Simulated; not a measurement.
## 3C-SiC: smallest direct gap on the k points sampled by level of theory

No measured value is used here.

```csv
level (code),value (eV)
PBE,4.55
r²SCAN,(withheld)
B3LYP (VWN-RPA form),6.36
Hartree–Fock,12.94
G0W0@PBE,5.76 ± 0.001
```

Question: Some entries are withheld; supply them.

Answer: 
- r²SCAN, value (eV): 5.05

Computed values are for a static lattice.  A ± on a computed value is a rough bar: the spread of its extrapolation, a floor set from checks against published values, or a statistical error. Values are at the measured cell. Cutoffs and k meshes differ between the levels. The program's density-functional and Hartree–Fock values are scalar-relativistic unless marked +SOC, with PAW data made under PBE.
